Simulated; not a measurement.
Input file:

```yaml
crystal:
  periodic: [false, false, false]
  atoms:
    - {symbol: O, position_ang: [-0.866173, -0.231644, 0.000000]}
    - {symbol: H, position_ang: [-1.115482, 0.694932, 0.000000]}
    - {symbol: H, position_ang: [0.185827, -0.231644, 0.000000]}
    - {symbol: S, position_ang: [1.795827, -0.231644, 0.000000]}
basis:
  gaussian: {orbitals: STO-3G}
magnetization: {spin_polarized: false, initial_magnetization: 2}
correlation: {method: ccsdt_q_b, electrons: valence}
accuracy: high
```

```sh
$ dft run in.yaml --threads 1 --pin off --events-out ev --progress --plain --max-ram 2393MiB
```

Question: Roughly how long does this take on 1 thread of Arm Neoverse V2, shared host, and how much host memory?

Answer: 1.4 s wall and 0.08 GiB.

```
247 factors; integrals over basis functions are off by at most 3.5e-8 eV
mean field evaluation 1: about -12734.4816 eV, gradient 2.4e1 eV
mean field evaluation 2: about -12734.5354 eV, gradient 2.4e1 eV
mean field evaluation 4: about -12735.8611 eV, gradient 1.4e1 eV
mean field evaluation 8: about -12736.5399 eV, gradient 1.2e0 eV
mean field evaluation 16: about -12736.5517 eV, gradient 7.9e-1 eV
mean field evaluation 32: about -12735.7917 eV, gradient 1.4e1 eV
mean field evaluation 64: about -12736.5532 eV, gradient 7.3e-2 eV
mean field evaluation 96: about -12733.5965 eV, gradient 3.2e-8 eV
mean field evaluation 128: about -12736.5804 eV, gradient 5.6e-3 eV
mean field evaluation 160: about -12736.5022 eV, gradient 2.7e0 eV
...
cycle  27  -1.65895804 eV  change   -2.0e-8 eV  update   4.2e-8
cycle  28  -1.65895809 eV  change   -5.5e-8 eV  update   3.0e-8
cycle  29  -1.65895811 eV  change   -2.0e-8 eV  update   2.1e-8
cycle  30  -1.65895795 eV  change    1.7e-7 eV  update   4.7e-8
cycle  31  -1.65895791 eV  change    3.1e-8 eV  update   2.7e-8
cycle  32  -1.65895791 eV  change    1.1e-9 eV  update   1.3e-8
cycle  33  -1.65895792 eV  change   -6.4e-9 eV  update   9.7e-9
cycle  34  -1.65895792 eV  change    3.8e-9 eV  update   5.6e-9
cycle  35  -1.65895791 eV  change    3.8e-9 eV  update   2.8e-9
cycle  36  -1.65895791 eV  change  -4.7e-10 eV  update   1.4e-9
perturbative correction -0.00057221 eV, -0.0000210282 hartree
Total energy: -12738.24053409 eV, -468.1217053382 hartree
```
